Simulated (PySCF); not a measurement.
**[CF3]− (SMILES F[C-](F)F): BCCD(T)/STO-3G**

What is the energy change on altering one bond length of [CF3]− at BCCD(T)/STO-3G? 

The calculation is run with PySCF 2.14.0.

19 further runs of the same task are left out: 7 that didn't finish, 12 set aside as unsound or not needed.

## Step 1: The structure to begin with

The species is [CF3]− (4 atoms), meant as a singlet with charge -1. SMILES: `F[C-](F)F`. Geometry: relaxed at PBE0-D4/def2-TZVPD.

Bond lengths: F1–C2 1.420 Å, C2–F3 1.420 Å, C2–F4 1.420 Å. Angles: F1–C2–F3 100.0°, F1–C2–F4 100.0°, F3–C2–F4 100.0°.

## Step 2: A single-point energy at BCCD(T)/STO-3G

job.py reads:

```python
from pyscf import gto, cc
from pyscf.cc.bccd import bccd_kernel_

mol = gto.M(
    atom='''
F     -2.309434     0.073321     0.627200
C     -0.126045    -0.189917    -0.909903
F      1.266494    -1.954733     0.555013
F      1.169174     2.071329    -0.272499
''',
    unit='bohr',
    basis='sto-3g',
    verbose=3,
    max_memory=1860,
    charge=-1,
    spin=0,
)

hf = mol.RHF()
hf.conv_tol = 1e-10
hf.kernel()
if not hf.converged:
    hf = hf.newton().run(hf.mo_coeff, hf.mo_occ)

mycc = cc.CCSD(hf, frozen=4).run()
mycc = bccd_kernel_(mycc, diis=True)
e_t = mycc.ccsd_t()
e_tot = mycc.e_tot + e_t
print(f'total energy: {e_tot:.8f} hartree')
```

Started as:

```console
$ OMP_NUM_THREADS=1 python job.py
```

Output:

```text
converged SCF energy = -331.316349574566
E(CCSD) = -331.4134372997624  E_corr = -0.09708772519630779
BCCD loop starts.

******** <class 'pyscf.cc.ccsd.CCSD'> ********
CC2 = 0
CCSD nocc = 13, nmo = 16
frozen orbitals 4
max_cycle = 50
direct = 0
conv_tol = 1e-07
conv_tol_normt = 1e-05
diis_space = 6
diis_start_cycle = 0
diis_start_energy_diff = 1e+09
Init E_corr(CCSD) = -0.0963719503803383
cycle = 1  E_corr(CCSD) = -0.102964260191891  dE = -0.00659230981  norm(t1,t2) = 0.0392052
cycle = 2  E_corr(CCSD) = -0.100586372527288  dE = 0.00237788766  norm(t1,t2) = 0.00733508
cycle = 3  E_corr(CCSD) = -0.100681559736702  dE = -9.51872094e-05  norm(t1,t2) = 0.00381748
cycle = 4  E_corr(CCSD) = -0.100403198224444  dE = 0.000278361512  norm(t1,t2) = 0.00158346
cycle = 5  E_corr(CCSD) = -0.100412000955099  dE = -8.80273066e-06  norm(t1,t2) = 0.000355301
cycle = 6  E_corr(CCSD) = -0.100418562780026  dE = -6.56182493e-06  norm(t1,t2) = 0.000101284
cycle = 7  E_corr(CCSD) = -0.100419249122584  dE = -6.86342558e-07  norm(t1,t2) = 2.53473e-05
cycle = 8  E_corr(CCSD) = -0.10041880015783  dE = 4.48964754e-07  norm(t1,t2) = 5.84136e-06
cycle = 9  E_corr(CCSD) = -0.100418540980388  dE = 2.59177442e-07  norm(t1,t2) = 2.13341e-06
cycle = 10  E_corr(CCSD) = -0.100418509714022  dE = 3.12663655e-08  norm(t1,t2) = 4.87608e-07
CCSD converged
E(CCSD) = -331.4126879319355  E_corr = -0.1004185097140221
BCC iter:    0  E:    -331.412687931936  dE:    7.494e-04  |t1|:    4.943e-03

******** <class 'pyscf.cc.ccsd.CCSD'> ********
CC2 = 0
CCSD nocc = 13, nmo = 16
frozen orbitals 4
max_cycle = 50
direct = 0
conv_tol = 1e-07
conv_tol_normt = 1e-05
diis_space = 6
diis_start_cycle = 0
diis_start_energy_diff = 1e+09
Init E_corr(CCSD) = -0.100055114022305
cycle = 1  E_corr(CCSD) = -0.0994630220983344  dE = 0.000592091924  norm(t1,t2) = 0.00477486
cycle = 2  E_corr(CCSD) = -0.0996901106146043  dE = -0.000227088516  norm(t1,t2) = 0.000681141
cycle = 3  E_corr(CCSD) = -0.0996978041157836  dE = -7.69350118e-06  norm(t1,t2) = 0.000231302
cycle = 4  E_corr(CCSD) = -0.0997199826740703  dE = -2.21785583e-05  norm(t1,t2) = 7.21359e-05
cycle = 5  E_corr(CCSD) = -0.0997214790109585  dE = -1.49633689e-06  norm(t1,t2) = 1.34395e-05
cycle = 6  E_corr(CCSD) = -0.0997217482639984  dE = -2.6925304e-07  norm(t1,t2) = 4.89693e-06
cycle = 7  E_corr(CCSD) = -0.0997216863565404  dE = 6.1907458e-08  norm(t1,t2) = 1.66991e-06
CCSD converged
E(CCSD) = -331.4127515633182  E_corr = -0.0997216863565404
BCC iter:    1  E:    -331.412751563318  dE:   -6.363e-05  |t1|:    4.026e-04

******** <class 'pyscf.cc.ccsd.CCSD'> ********
CC2 = 0
CCSD nocc = 13, nmo = 16
frozen orbitals 4
max_cycle = 50
direct = 0
conv_tol = 1e-07
conv_tol_normt = 1e-05
diis_space = 6
diis_start_cycle = 0
diis_start_energy_diff = 1e+09
Init E_corr(CCSD) = -0.0997467637317566
cycle = 1  E_corr(CCSD) = -0.0997962547682209  dE = -4.94910365e-05  norm(t1,t2) = 0.000365243
cycle = 2  E_corr(CCSD) = -0.0997769949290987  dE = 1.92598391e-05  norm(t1,t2) = 5.12458e-05
cycle = 3  E_corr(CCSD) = -0.0997768118261499  dE = 1.83102949e-07  norm(t1,t2) = 1.98507e-05
cycle = 4  E_corr(CCSD) = -0.0997749085700949  dE = 1.90325605e-06  norm(t1,t2) = 5.69118e-06
cycle = 5  E_corr(CCSD) = -0.0997748233805512  dE = 8.51895436e-08  norm(t1,t2) = 1.3005e-06
CCSD converged
E(CCSD) = -331.4127459170868  E_corr = -0.09977482338055124
BCC iter:    2  E:    -331.412745917087  dE:    5.646e-06  |t1|:    9.622e-07
CCSD(T) correction = -0.00357412207492743
total energy: -331.41632004 hartree
```

It took 0.93 s on 1 thread of Intel Xeon Platinum 8488C (Sapphire Rapids), shared host; peak memory 0.12 GiB.

## Step 3: The distorted shape at the same level

run.py reads:

```python
from pyscf import gto, cc
from pyscf.cc.bccd import bccd_kernel_

mol = gto.Mole()
mol.atom = '''
F     -2.746082     0.125965     0.934600
C     -0.126045    -0.189917    -0.909903
F      1.266494    -1.954733     0.555013
F      1.169174     2.071329    -0.272499
'''
mol.charge = -1
mol.unit = 'bohr'
mol.max_memory = 1860
mol.basis = 'sto-3g'
mol.verbose = 3
mol.build()

hf = mol.RHF()
hf.conv_tol = 1e-10
hf.kernel()
if not hf.converged:
    hf = hf.newton().run(hf.mo_coeff, hf.mo_occ)

mycc = cc.CCSD(hf, frozen=4).run()
mycc = bccd_kernel_(mycc, diis=True)
e_t = mycc.ccsd_t()
e_final = mycc.e_tot + e_t
print(f'total energy: {e_final:.8f} hartree')
```

Started as:

```console
$ OMP_NUM_THREADS=1 python run.py
```

Output:

```text
converged SCF energy = -331.273983698255
E(CCSD) = -331.3913416204758  E_corr = -0.1173579222205168
BCCD loop starts.

******** <class 'pyscf.cc.ccsd.CCSD'> ********
CC2 = 0
CCSD nocc = 13, nmo = 16
frozen orbitals 4
max_cycle = 50
direct = 0
conv_tol = 1e-07
conv_tol_normt = 1e-05
diis_space = 6
diis_start_cycle = 0
diis_start_energy_diff = 1e+09
Init E_corr(CCSD) = -0.115617427549288
cycle = 1  E_corr(CCSD) = -0.127760622787657  dE = -0.0121431952  norm(t1,t2) = 0.0591588
cycle = 2  E_corr(CCSD) = -0.123569801510838  dE = 0.00419082128  norm(t1,t2) = 0.0117316
cycle = 3  E_corr(CCSD) = -0.123889254795016  dE = -0.000319453284  norm(t1,t2) = 0.00582112
cycle = 4  E_corr(CCSD) = -0.123394858565081  dE = 0.00049439623  norm(t1,t2) = 0.00255188
cycle = 5  E_corr(CCSD) = -0.123362171562687  dE = 3.26870024e-05  norm(t1,t2) = 0.000726377
cycle = 6  E_corr(CCSD) = -0.123366825383058  dE = -4.65382037e-06  norm(t1,t2) = 0.000337847
cycle = 7  E_corr(CCSD) = -0.123368855401319  dE = -2.03001826e-06  norm(t1,t2) = 0.000100113
cycle = 8  E_corr(CCSD) = -0.123367393902237  dE = 1.46149908e-06  norm(t1,t2) = 3.22944e-05
cycle = 9  E_corr(CCSD) = -0.123366576685145  dE = 8.17217092e-07  norm(t1,t2) = 1.22866e-05
cycle = 10  E_corr(CCSD) = -0.123366297956568  dE = 2.78728577e-07  norm(t1,t2) = 3.69758e-06
cycle = 11  E_corr(CCSD) = -0.123366344107003  dE = -4.61504348e-08  norm(t1,t2) = 1.18062e-06
CCSD converged
E(CCSD) = -331.3902614376693  E_corr = -0.123366344107003
BCC iter:    0  E:    -331.390261437669  dE:    1.080e-03  |t1|:    9.745e-03

******** <class 'pyscf.cc.ccsd.CCSD'> ********
CC2 = 0
CCSD nocc = 13, nmo = 16
frozen orbitals 4
max_cycle = 50
direct = 0
conv_tol = 1e-07
conv_tol_normt = 1e-05
diis_space = 6
diis_start_cycle = 0
diis_start_energy_diff = 1e+09
Init E_corr(CCSD) = -0.122503640653892
cycle = 1  E_corr(CCSD) = -0.121055088402181  dE = 0.00144855225  norm(t1,t2) = 0.0098282
cycle = 2  E_corr(CCSD) = -0.121632530886229  dE = -0.000577442484  norm(t1,t2) = 0.00149329
cycle = 3  E_corr(CCSD) = -0.121621111601351  dE = 1.14192849e-05  norm(t1,t2) = 0.000644577
cycle = 4  E_corr(CCSD) = -0.121686445082751  dE = -6.53334814e-05  norm(t1,t2) = 0.000233314
cycle = 5  E_corr(CCSD) = -0.12169186135521  dE = -5.41627246e-06  norm(t1,t2) = 5.24722e-05
cycle = 6  E_corr(CCSD) = -0.121692811264179  dE = -9.49908969e-07  norm(t1,t2) = 2.2028e-05
cycle = 7  E_corr(CCSD) = -0.121692762174889  dE = 4.90892905e-08  norm(t1,t2) = 6.7223e-06
CCSD converged
E(CCSD) = -331.3903897037577  E_corr = -0.1216927621748887
BCC iter:    1  E:    -331.390389703758  dE:   -1.283e-04  |t1|:    8.123e-04

******** <class 'pyscf.cc.ccsd.CCSD'> ********
CC2 = 0
CCSD nocc = 13, nmo = 16
frozen orbitals 4
max_cycle = 50
direct = 0
conv_tol = 1e-07
conv_tol_normt = 1e-05
diis_space = 6
diis_start_cycle = 0
diis_start_energy_diff = 1e+09
Init E_corr(CCSD) = -0.121743709479408
cycle = 1  E_corr(CCSD) = -0.12185994214111  dE = -0.000116232662  norm(t1,t2) = 0.000758546
cycle = 2  E_corr(CCSD) = -0.121814903113725  dE = 4.50390274e-05  norm(t1,t2) = 0.000120407
cycle = 3  E_corr(CCSD) = -0.1218161470122  dE = -1.24389847e-06  norm(t1,t2) = 5.53759e-05
cycle = 4  E_corr(CCSD) = -0.121810791738816  dE = 5.35527338e-06  norm(t1,t2) = 2.09849e-05
cycle = 5  E_corr(CCSD) = -0.121810429998917  dE = 3.61739899e-07  norm(t1,t2) = 4.77053e-06
cycle = 6  E_corr(CCSD) = -0.121810423220991  dE = 6.77792557e-09  norm(t1,t2) = 2.22027e-06
CCSD converged
E(CCSD) = -331.3903800043893  E_corr = -0.1218104232209915
BCC iter:    2  E:    -331.390380004389  dE:    9.699e-06  |t1|:    2.146e-05

******** <class 'pyscf.cc.ccsd.CCSD'> ********
CC2 = 0
CCSD nocc = 13, nmo = 16
frozen orbitals 4
max_cycle = 50
direct = 0
conv_tol = 1e-07
conv_tol_normt = 1e-05
diis_space = 6
diis_start_cycle = 0
diis_start_energy_diff = 1e+09
Init E_corr(CCSD) = -0.121810681240015
cycle = 1  E_corr(CCSD) = -0.121810955743965  dE = -2.7450395e-07  norm(t1,t2) = 1.8678e-05
cycle = 2  E_corr(CCSD) = -0.121810766063977  dE = 1.89679988e-07  norm(t1,t2) = 3.8543e-06
cycle = 3  E_corr(CCSD) = -0.121810802464955  dE = -3.64009778e-08  norm(t1,t2) = 2.25227e-06
CCSD converged
E(CCSD) = -331.3903798705056  E_corr = -0.1218108024649547
BCC iter:    3  E:    -331.390379870506  dE:    1.339e-07  |t1|:    2.350e-06
CCSD(T) correction = -0.00482850222167992
total energy: -331.39520837 hartree
```

It took 1.7 s on 1 thread of Intel Xeon Platinum 8488C (Sapphire Rapids), shared host; peak memory 0.12 GiB.

## Step 4: Summary of results

At BCCD(T)/STO-3G, 4 core orbitals frozen:

| quantity | value |
| --- | --- |
| first shape: total energy | -331.41632 Eh |
| first shape: correlation energy (4 core orbitals frozen) | -100.0 mEh |
| first shape: (T) correction | -3.57 mEh |
| distorted shape: total energy | -331.39521 Eh |
| distorted shape: correlation energy (4 core orbitals frozen) | -121.2 mEh |
| distorted shape: (T) correction | -4.83 mEh |
| energy change with the F1–C2 bond stretched from 1.420 to 1.704 Å | 0.574 eV |

With the F1–C2 bond stretched from 1.420 to 1.704 Å the energy rises by 0.57 eV (13.2 kcal/mol). The first shape isn't relaxed at this level, so the change isn't measured from a minimum. The minimal basis adds a large error of its own. The triples (first shape) make up 3.6 % of the correlation energy. The triples (distorted shape) make up 4.0 % of the correlation energy.
